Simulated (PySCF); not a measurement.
**[PO2]+ (SMILES O=[P+]=O) at SVWN5/STO-6G**

Wanted: the energy of [PO2]+. The job is set up through a Python script.

The results are computed with PySCF 2.14.0.

14 further runs of the same task are left out: 6 that didn't finish, 8 set aside as unsound or not needed.

## Step 1: The structure to begin with

The species is [PO2]+ (3 atoms), meant as a singlet with charge +1. SMILES: `O=[P+]=O`. The O1–P2 distance was set to 3.096 Å, away from the relaxed value. At this shape a bond of the SMILES string is far longer than usual.

Bond lengths: P2–O3 1.408 Å.

## Step 2: The energy at SVWN5/STO-6G

Input file calc.py:

```python
from pyscf import gto, dft

system = gto.M(
    atom='''
O      1.742774     2.257247     1.205596
P      0.000230    -0.000210     0.000340
O     -0.792520    -1.025690    -0.548520
''',
    basis='sto-6g',
    verbose=3,
    charge=1,
    max_memory=1860,
)

myscf = dft.RKS(system, xc='svwn')
myscf.conv_tol = 1e-10
myscf.grids.level = 5
myscf.kernel()
if not myscf.converged:
    myscf = myscf.newton().run(myscf.mo_coeff, myscf.mo_occ)

energy = myscf.e_tot
print(f'total energy: {energy:.8f} hartree')
```

Command:

```sh
$ OMP_NUM_THREADS=1 python calc.py
```

The program printed:

```text
SCF not converged.
SCF energy = -486.950704456457

WARN: HOMO -0.25400121534275183 > LUMO -0.37889885000530904 was found in the canonicalized orbitals.

converged SCF energy = -486.951997941732
total energy: -486.95199794 hartree
```

Run time: 7.2 s. Hardware: 1 thread of Arm Neoverse V2, shared host; peak memory 0.15 GiB.

## Step 3: Summary of results

Level: SVWN5/STO-6G.

| quantity | value |
| --- | --- |
| total energy | -486.95200 Eh |

**Reading.** The run may have ended on a state above the lowest.
